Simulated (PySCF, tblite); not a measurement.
# C₅H₇N: deprotonation, NMR shifts

Aim: compute the deprotonation, NMR shifts of C₅H₇N (`C=NC1=CCC1`).

Computed with tblite 0.8.0 and PySCF 2.14.0 and routines of our own; the level stands in each step. Atoms count from 0.

## 1. The starting structure

13 atoms, charge 0, multiplicity 1; geometry from: start built from the parent or by distance geometry.

## 2. Optimising the geometry with GFN2-xTB

Job settings and geometry (Å):

```
{"job": {"kind": "relax", "xc": "GFN2-xTB", "basis": "xTB"}, "charge": 0, "multiplicity": 1}
C      2.350100     0.604100    -0.462000
N      1.757800    -0.497800    -0.176300
C      0.347700    -0.433600     0.103500
C     -0.554400    -1.367800     0.413800
C     -1.725600    -0.434100     0.494800
C     -0.725100     0.669200     0.091400
H      1.803600     1.580200    -0.540000
H      3.427400     0.639000    -0.656800
H     -0.448100    -2.456500     0.604900
H     -2.520900    -0.602100    -0.252100
H     -2.197700    -0.297800     1.457400
H     -0.920900     1.141700    -0.865900
H     -0.602800     1.456400     0.873200
```

Run with:

```bash
OMP_NUM_THREADS=1 python redox_run.py task.json out
```

The driver reads the jobs from task.json and runs them one after another.

What it wrote:

```text
step      E/eV     max force
  0    -465.46580    2.114
  1    -465.57326    1.299
  2    -465.62236    0.541
  3    -465.64498    0.428
  4    -465.65940    0.410
  5    -465.67127    0.286
  6    -465.67857    0.227
  7    -465.68190    0.139
  8    -465.68341    0.087
  9    -465.68399    0.050
 10    -465.68420    0.033
 11    -465.68434    0.044
 12    -465.68446    0.038
 13    -465.68456    0.033
 14    -465.68464    0.027
 15    -465.68471    0.029
 16    -465.68478    0.026
 17    -465.68484    0.024
 18    -465.68489    0.022
 19    -465.68495    0.034
 20    -465.68504    0.047
 21    -465.68514    0.044
 22    -465.68523    0.027
 23    -465.68529    0.023
 24    -465.68533    0.015
 25    -465.68536    0.015
 26    -465.68538    0.015
 27    -465.68540    0.012
 28    -465.68541    0.012
 29    -465.68542    0.009
```

Relaxation path:

```
step  energy from step 0 (eV)  largest force (eV/Å)
   0                   0.0000                2.1140
   1                  -0.1075                1.2990
   2                  -0.1566                0.5412
   3                  -0.1792                0.4284
   4                  -0.1936                0.4103
   5                  -0.2055                0.2859
   6                  -0.2128                0.2265
   7                  -0.2161                0.1393
   8                  -0.2176                0.0868
   9                  -0.2182                0.0505
  10                  -0.2184                0.0328
  11                  -0.2185                0.0443
  12                  -0.2187                0.0377
  13                  -0.2188                0.0328
  14                  -0.2188                0.0269
  15                  -0.2189                0.0292
  16                  -0.2190                0.0262
  17                  -0.2190                0.0242
  18                  -0.2191                0.0218
  19                  -0.2192                0.0340
  20                  -0.2192                0.0466
  21                  -0.2193                0.0444
  22                  -0.2194                0.0275
  23                  -0.2195                0.0234
  24                  -0.2195                0.0153
  25                  -0.2196                0.0152
  26                  -0.2196                0.0151
  27                  -0.2196                0.0118
  28                  -0.2196                0.0120
  29                  -0.2196                0.0088
```

Close pairs (by a distance rule), those that changed most:

```
  bond  before (Å)  after (Å)  change (Å)
 N1–C2       1.439      1.364      -0.075
 C3–H8       1.110      1.074      -0.036
 C0–H6       1.121      1.094      -0.028
C5–H12       1.116      1.089      -0.027
 C0–N1       1.283      1.263      -0.020
 C2–C5       1.539      1.521      -0.017
 C0–H7       1.095      1.080      -0.016
 C4–H9       1.104      1.089      -0.014
```

The final coordinates are the input of the step that follows.

## 3. Vibrational analysis with GFN2-xTB

Job settings and geometry (Å):

```
{"job": {"kind": "ir", "xc": "GFN2-xTB", "basis": "xTB"}, "charge": 0, "multiplicity": 1}
C      2.307864     0.618216    -0.457276
N      1.677535    -0.433348    -0.152990
C      0.336497    -0.407603     0.093398
C     -0.532005    -1.375766     0.424542
C     -1.706286    -0.442908     0.480804
C     -0.718974     0.687891     0.097603
H      1.858673     1.611381    -0.549172
H      3.368777     0.539109    -0.642105
H     -0.448533    -2.433137     0.593655
H     -2.486289    -0.638285    -0.254289
H     -2.163850    -0.336404     1.463686
H     -0.911614     1.153090    -0.867532
H     -0.590572     1.458735     0.855627
```

What it wrote:

```text
mode    cm-1     km/mol
  1      83.6     11.87
  2     206.7      1.19
  3     211.7      1.41
  4     376.2      0.07
  5     519.6      2.85
  6     662.6      6.77
  7     668.2      7.84
  8     756.5     16.25
  9     839.6      0.30
 10     933.4      5.20
 11     949.3      8.61
 12     988.0      0.31
 13     989.5      5.94
 14    1029.0      0.20
 15    1043.0      0.10
 16    1114.6      1.39
 17    1130.5      0.22
 18    1175.9      7.99
 19    1198.2      4.49
 20    1232.5     15.27
 21    1282.6     61.44
 22    1419.2      0.78
 23    1445.5      0.98
 24    1460.6      4.41
 25    1641.8      6.83
 26    1680.0     20.97
 27    2894.5     86.21
 28    2976.3      6.14
 29    2997.2     47.84
 30    3000.0     62.71
 31    3006.1     35.72
 32    3077.5     20.31
 33    3131.1     36.73
ZPE 275.866  H(298)-E 294.136  G(298)-E 198.973 kJ/mol  S 319.18 J/(mol K)
```

The strongest bands and the atoms that carry them (share of the mass-weighted mode):

```
cm⁻¹  km/mol                               atoms
1283    61.4                    C2 44 %, N1 16 %
1680    21.0  C0 41 %, N1 30 %, C2 14 %, C3 12 %
2894    86.2                             H6 93 %
2997    47.8                   H9 49 %, H10 45 %
3000    62.7        H12 44 %, H11 29 %, H10 13 %
3006    35.7                  H11 56 %, H12 39 %
3078    20.3                             H7 93 %
3131    36.7                             H8 92 %
```

## 4. Geometry optimisation at PBE0-D3(BJ)/ma-def2-SVP

The job, as its differences from that of step 3:

```diff
@@ -1,2 +1,2 @@
-{"job": {"kind": "ir", "xc": "GFN2-xTB", "basis": "xTB"}, "charge": 0, "multiplicity": 1}
+{"job": {"xc": "PBE0", "basis": "ma-def2-SVP", "d3": "d3bj", "grid": 1, "kind": "geom"}, "charge": 0, "multiplicity": 1}
 C      2.307864     0.618216    -0.457276
```

What it wrote:

```text
step   0  E = -248.95150995  max force = 0.013647
step   1  E = -248.95325917  max force = 0.002477
step   2  E = -248.95328210  max force = 0.000225
step   3  E = -248.95328245  max force = 0.000049
optimisation converged
```

Run time: 35 s. Hardware: 1 thread of AMD EPYC 7R43, shared host; peak memory 0.53 GiB.

The steps of the relaxation:

```
step  energy from step 0 (eV)  largest force component (eV/Å)
   0                   0.0000                          0.7018
   1                  -0.0476                          0.1274
   2                  -0.0482                          0.0116
   3                  -0.0482                          0.0025
```

Close pairs (by a distance rule), those that changed most:

```
  bond  before (Å)  after (Å)  change (Å)
 C3–H8       1.074      1.092      +0.018
 C0–H7       1.080      1.097      +0.018
 N1–C2       1.364      1.378      +0.014
C5–H11       1.089      1.102      +0.014
C5–H12       1.089      1.102      +0.014
C4–H10       1.089      1.103      +0.013
 C4–H9       1.089      1.103      +0.013
 C0–H6       1.094      1.106      +0.012
```

The final coordinates are the input of the step that follows.

```
                         at the end point                 value
  point group (found at 0.08 Å tolerance)                    Cs
rotational constants (GHz, main isotopes)  10.321, 2.670, 2.180
                        dipole moment (D)                  1.81
```

## 5. Single point (C₅H₇N): wB97X-D3(BJ)/ma-def2-SVP

Geometry: PBE0-D3(BJ)/ma-def2-SVP.

Job settings and geometry (Å):

```
{"job": {"kind": "sp", "xc": "wB97X", "basis": "ma-def2-SVP", "d3": "d3bj", "grid": 2}, "charge": 0, "multiplicity": 1}
C      2.303522     0.597504    -0.455429
N      1.693337    -0.478125    -0.155437
C      0.338846    -0.425487     0.092358
C     -0.546057    -1.386309     0.429434
C     -1.708104    -0.426599     0.480964
C     -0.692842     0.690429     0.092582
H      1.801877     1.580706    -0.529152
H      3.382272     0.565549    -0.654087
H     -0.450880    -2.461048     0.600768
H     -2.505463    -0.602706    -0.260211
H     -2.178330    -0.298864     1.470255
H     -0.882511     1.171516    -0.881069
H     -0.553867     1.475343     0.854169
```

What it wrote:

```text
coarse grid: 10832 points
cycle   1  E = -249.2971664406  dE =  1.090e+00  |g| = 3.298e-01  |ddm| = 5.843e+00
cycle   2  E = -249.3112007875  dE = -1.403e-02  |g| = 3.074e-01  |ddm| = 1.038e+00
cycle   3  E = -249.3310901067  dE = -1.989e-02  |g| = 4.723e-02  |ddm| = 4.265e-01
cycle   4  E = -249.3318050616  dE = -7.150e-04  |g| = 1.727e-02  |ddm| = 1.089e-01
cycle   5  E = -249.3318823353  dE = -7.727e-05  |g| = 7.028e-03  |ddm| = 3.493e-02
cycle   6  E = -249.3318973434  dE = -1.501e-05  |g| = 1.789e-03  |ddm| = 1.276e-02
cycle   7  E = -249.3318988063  dE = -1.463e-06  |g| = 7.681e-04  |ddm| = 4.979e-03
final grid: 104640 points
cycle   8  E = -249.3571543669  dE = -1.232e-05  |g| = 1.869e-03  |ddm| = 5.661e-02
cycle   9  E = -249.3571549363  dE = -5.694e-07  |g| = 1.377e-03  |ddm| = 8.469e-03
cycle  10  E = -249.3571553811  dE = -4.447e-07  |g| = 1.856e-04  |ddm| = 2.185e-03
cycle  11  E = -249.3571553890  dE = -7.883e-09  |g| = 1.551e-04  |ddm| = 7.559e-04
cycle  12  E = -249.3571553943  dE = -5.384e-09  |g| = 1.964e-05  |ddm| = 2.808e-04
converged SCF energy = -249.3571553943
```

Wall time 7.6 s (1 thread of AMD EPYC 7R43, shared host); peak memory 0.61 GiB.

## 6. Geometry optimisation with GFN2-xTB

This step treats C5H6N−, `[CH2-]/N=C1/C=CC1`.

Job settings and geometry (Å):

```
{"job": {"kind": "relax", "xc": "GFN2-xTB", "basis": "xTB"}, "charge": -1, "multiplicity": 1}
C      2.319800     0.591400    -0.460700
N      1.682600    -0.469500    -0.178500
C      0.356300    -0.433100     0.095500
C     -0.548600    -1.371700     0.408800
C     -1.711300    -0.430400     0.492300
C     -0.703800     0.688700     0.083800
H      1.802300     1.586500    -0.540200
H      3.393700     0.574600    -0.649100
H     -0.441900    -2.467900     0.599500
H     -2.187700    -0.301500     1.475600
H     -0.889400     1.167500    -0.887900
H     -0.562300     1.468600     0.854000
```

What it wrote:

```text
step      E/eV     max force
  0    -455.45481    3.144
  1    -455.64354    1.473
  2    -455.71069    0.919
  3    -455.77161    0.783
  4    -455.82190    0.884
  5    -455.87860    0.694
  6    -455.92231    0.602
  7    -455.95048    0.678
  8    -455.98850    0.454
  9    -456.01268    0.512
 10    -456.03075    0.456
 11    -456.04605    0.300
 12    -456.05686    0.435
 13    -456.06528    0.263
 14    -456.07139    0.173
 15    -456.07522    0.165
 16    -456.07942    0.163
 17    -456.08339    0.169
 18    -456.08680    0.163
 19    -456.08972    0.167
 20    -456.09241    0.200
 21    -456.09524    0.154
 22    -456.09782    0.128
 23    -456.09970    0.148
 24    -456.10166    0.132
 25    -456.10362    0.134
 26    -456.10540    0.106
 27    -456.10685    0.111
 28    -456.10815    0.114
 29    -456.10959    0.102
 30    -456.11134    0.117
 31    -456.11297    0.103
 32    -456.11381    0.065
 33    -456.11411    0.042
 34    -456.11424    0.024
 35    -456.11432    0.024
 36    -456.11440    0.026
 37    -456.11447    0.025
 38    -456.11453    0.024
 39    -456.11460    0.026
 40    -456.11470    0.029
 41    -456.11479    0.025
 42    -456.11487    0.019
 43    -456.11491    0.018
 44    -456.11495    0.019
 45    -456.11499    0.017
 46    -456.11502    0.011
 47    -456.11503    0.009
```

Step by step: (not every step is listed)

```
step  energy from step 0 (eV)  largest force (eV/Å)
   0                   0.0000                3.1444
   1                  -0.1887                1.4732
   2                  -0.2559                0.9188
   3                  -0.3168                0.7833
   4                  -0.3671                0.8838
   5                  -0.4238                0.6940
   6                  -0.4675                0.6017
   7                  -0.4957                0.6781
   8                  -0.5337                0.4544
  11                  -0.5912                0.2999
  14                  -0.6166                0.1727
  17                  -0.6286                0.1691
  20                  -0.6376                0.2005
  23                  -0.6449                0.1476
  26                  -0.6506                0.1063
  29                  -0.6548                0.1024
  32                  -0.6590                0.0655
  35                  -0.6595                0.0237
  38                  -0.6597                0.0238
  41                  -0.6600                0.0245
  42                  -0.6601                0.0188
  43                  -0.6601                0.0182
  44                  -0.6601                0.0187
  45                  -0.6602                0.0172
  46                  -0.6602                0.0107
  47                  -0.6602                0.0088
```

Close pairs (by a distance rule), those that changed most:

```
 bond  before (Å)  after (Å)  change (Å)
C3–C4       1.498      1.367      -0.132
C2–C3       1.341      1.418      +0.077
N1–C2       1.355      1.308      -0.047
C4–C5       1.560      1.514      -0.046
C0–N1       1.269      1.302      +0.032
C3–H8       1.118      1.086      -0.032
C0–H6       1.124      1.097      -0.027
C4–H9       1.100      1.079      -0.022
```

The end geometry stands in the next job.

## 7. Vibrational analysis with GFN2-xTB

Job settings and geometry (Å):

```
{"job": {"kind": "ir", "xc": "GFN2-xTB", "basis": "xTB"}, "charge": -1, "multiplicity": 1}
C      2.389785     0.620240    -0.569365
N      1.671774    -0.400929    -0.200261
C      0.406521    -0.361521     0.127758
C     -0.529562    -1.338764     0.550426
C     -1.569434    -0.460204     0.670881
C     -0.710416     0.707497     0.232863
H      2.027885     1.652430    -0.652492
H      3.431744     0.446699    -0.812882
H     -0.450138    -2.408494     0.718809
H     -2.607658    -0.525693     0.955957
H     -1.000178     1.181772    -0.712103
H     -0.550665     1.490210     0.983713
```

What it wrote:

```text
mode    cm-1     km/mol
  1     158.2      0.98
  2     202.3      0.34
  3     311.6      4.54
  4     363.4     13.96
  5     466.2      2.68
  6     520.4     13.24
  7     521.5      9.32
  8     659.7      6.23
  9     698.0      6.42
 10     801.4      0.59
 11     903.4     26.55
 12     953.6      0.65
 13    1000.5      0.04
 14    1024.4      3.28
 15    1060.0     29.04
 16    1082.5      5.21
 17    1145.8      7.55
 18    1168.6     20.17
 19    1257.7    109.83
 20    1407.7     37.08
 21    1465.4     41.31
 22    1497.9     77.51
 23    1513.0    238.80
 24    1645.5    229.12
 25    2803.7    254.22
 26    2867.4    189.91
 27    2900.8    220.93
 28    2963.7    253.32
 29    2983.6    270.14
 30    3036.1    201.98
ZPE 235.568  H(298)-E 253.966  G(298)-E 159.410 kJ/mol  S 317.14 J/(mol K)
```

The strongest bands and the atoms that carry them (share of the mass-weighted mode):

```
cm⁻¹  km/mol                      atoms
1513   238.8  C4 29 %, C3 28 %, C0 10 %
1646   229.1           C2 49 %, N1 36 %
2804   254.2                    H6 92 %
2867   189.9         H11 46 %, H10 45 %
2901   220.9         H10 48 %, H11 47 %
2964   253.3                    H8 88 %
2984   270.1                    H7 91 %
3036   202.0                    H9 88 %
```

## 8. Optimising the geometry at PBE0-D3(BJ)/ma-def2-SVP

This step treats C5H6N−, `[CH2-]/N=C1/C=CC1`.

The job, as its differences from that of step 7:

```diff
@@ -1,2 +1,2 @@
-{"job": {"kind": "ir", "xc": "GFN2-xTB", "basis": "xTB"}, "charge": -1, "multiplicity": 1}
+{"job": {"xc": "PBE0", "basis": "ma-def2-SVP", "d3": "d3bj", "grid": 1, "kind": "geom"}, "charge": -1, "multiplicity": 1}
 C      2.389785     0.620240    -0.569365
```

What it wrote:

```text
step   0  E = -248.33816785  max force = 0.011137
step   1  E = -248.33987092  max force = 0.002028
step   2  E = -248.33988483  max force = 0.000203
optimisation converged
```

It took 24 s on 1 thread of AMD EPYC 7R43, shared host; peak memory 0.55 GiB.

Step by step:

```
step  energy from step 0 (eV)  largest force component (eV/Å)
   0                   0.0000                          0.5727
   1                  -0.0463                          0.1043
   2                  -0.0467                          0.0104
```

Close pairs (by a distance rule), those that changed most:

```
  bond  before (Å)  after (Å)  change (Å)
 C4–C5       1.514      1.532      +0.017
 C3–C4       1.367      1.382      +0.015
 C0–N1       1.302      1.316      +0.014
 C2–C3       1.418      1.432      +0.014
 C0–H7       1.084      1.097      +0.013
 C3–H8       1.086      1.098      +0.013
 C4–H9       1.079      1.091      +0.012
C5–H10       1.096      1.107      +0.011
```

The next job starts from the end point, and lists it.

```
                         at the end point                 value
  point group (found at 0.08 Å tolerance)                    Cs
rotational constants (GHz, main isotopes)  11.178, 2.644, 2.168
```

## 9. Single point (C₅H₆N−, [CH2-]/N=C1/C=CC1, multiplicity 1): wB97X-D3(BJ)/ma-def2-SVP

Geometry: PBE0-D3(BJ)/ma-def2-SVP.

Job settings and geometry (Å):

```
{"job": {"kind": "sp", "xc": "wB97X", "basis": "ma-def2-SVP", "d3": "d3bj", "grid": 2}, "charge": -1, "multiplicity": 1}
C      2.399892     0.627142    -0.582924
N      1.676965    -0.405532    -0.205039
C      0.406299    -0.372733     0.130195
C     -0.546155    -1.351551     0.560356
C     -1.590452    -0.454873     0.680048
C     -0.693638     0.703537     0.232598
H      1.991880     1.652966    -0.656294
H      3.455684     0.475982    -0.838449
H     -0.463586    -2.433453     0.731231
H     -2.639495    -0.523002     0.971896
H     -0.972483     1.186827    -0.723879
H     -0.514190     1.493433     0.987588
```

What it wrote:

```text
coarse grid: 10216 points
cycle   1  E = -248.6501090436  dE =  1.069e+00  |g| = 3.693e-01  |ddm| = 5.475e+00
cycle   2  E = -248.6822084394  dE = -3.210e-02  |g| = 3.114e-01  |ddm| = 2.477e+00
cycle   3  E = -248.7051094810  dE = -2.290e-02  |g| = 5.692e-02  |ddm| = 7.505e-01
cycle   4  E = -248.7060313302  dE = -9.218e-04  |g| = 3.548e-02  |ddm| = 1.458e-01
cycle   5  E = -248.7063856368  dE = -3.543e-04  |g| = 5.773e-03  |ddm| = 7.245e-02
cycle   6  E = -248.7064093731  dE = -2.374e-05  |g| = 3.107e-03  |ddm| = 3.601e-02
cycle   7  E = -248.7064144442  dE = -5.071e-06  |g| = 1.284e-03  |ddm| = 1.023e-02
final grid: 99264 points
cycle   8  E = -248.7314533069  dE = -1.120e-05  |g| = 1.960e-03  |ddm| = 9.417e-02
cycle   9  E = -248.7314538596  dE = -5.527e-07  |g| = 1.633e-03  |ddm| = 1.233e-02
cycle  10  E = -248.7314545032  dE = -6.437e-07  |g| = 2.873e-04  |ddm| = 2.510e-03
cycle  11  E = -248.7314545370  dE = -3.379e-08  |g| = 1.888e-04  |ddm| = 1.515e-03
cycle  12  E = -248.7314545518  dE = -1.483e-08  |g| = 3.582e-05  |ddm| = 7.564e-04
cycle  13  E = -248.7314545545  dE = -2.637e-09  |g| = 1.298e-05  |ddm| = 5.719e-04
converged SCF energy = -248.7314545545
```

Wall time 8.3 s (1 thread of AMD EPYC 7R43, shared host); peak memory 0.57 GiB.

## 10. Single point (C₅H₆N radical): wB97X-D3(BJ)/ma-def2-SVP

Geometry: PBE0-D3(BJ)/ma-def2-SVP, that of another charge or spin state.

The job, as its differences from that of step 9:

```diff
@@ -1,2 +1,2 @@
-{"job": {"kind": "sp", "xc": "wB97X", "basis": "ma-def2-SVP", "d3": "d3bj", "grid": 2}, "charge": -1, "multiplicity": 1}
+{"job": {"kind": "sp", "xc": "wB97X", "basis": "ma-def2-SVP", "d3": "d3bj", "grid": 2}, "charge": 0, "multiplicity": 2}
 C      2.399892     0.627142    -0.582924
```

What it wrote:

```text
final grid: 99264 points
cycle   1  E = -248.6929389778  dE = -2.681e-02  |g| = 1.498e-01  |ddm| = 1.228e+00
cycle   2  E = -248.7006590340  dE = -7.720e-03  |g| = 1.031e-01  |ddm| = 3.997e-01
cycle   3  E = -248.7064407889  dE = -5.782e-03  |g| = 2.010e-02  |ddm| = 1.764e-01
cycle   4  E = -248.7069431658  dE = -5.024e-04  |g| = 1.210e-02  |ddm| = 3.456e-02
cycle   5  E = -248.7074394591  dE = -4.963e-04  |g| = 4.816e-03  |ddm| = 5.062e-02
cycle   6  E = -248.7075040583  dE = -6.460e-05  |g| = 2.825e-03  |ddm| = 1.756e-02
cycle   7  E = -248.7075211663  dE = -1.711e-05  |g| = 1.041e-03  |ddm| = 9.974e-03
cycle   8  E = -248.7075252736  dE = -4.107e-06  |g| = 6.594e-04  |ddm| = 4.386e-03
cycle   9  E = -248.7075268680  dE = -1.594e-06  |g| = 3.629e-04  |ddm| = 2.638e-03
cycle  10  E = -248.7075275139  dE = -6.459e-07  |g| = 1.729e-04  |ddm| = 2.005e-03
cycle  11  E = -248.7075276537  dE = -1.398e-07  |g| = 1.054e-04  |ddm| = 8.534e-04
cycle  12  E = -248.7075277018  dE = -4.805e-08  |g| = 6.340e-05  |ddm| = 4.631e-04
cycle  13  E = -248.7075277251  dE = -2.333e-08  |g| = 3.121e-05  |ddm| = 4.083e-04
cycle  14  E = -248.7075277294  dE = -4.312e-09  |g| = 1.608e-05  |ddm| = 1.818e-04
converged SCF energy = -248.7075277294
```

Wall time 21 s (1 thread of AMD EPYC 7R43, shared host); peak memory 0.6 GiB.

(Part 1 of 4 ends here.)
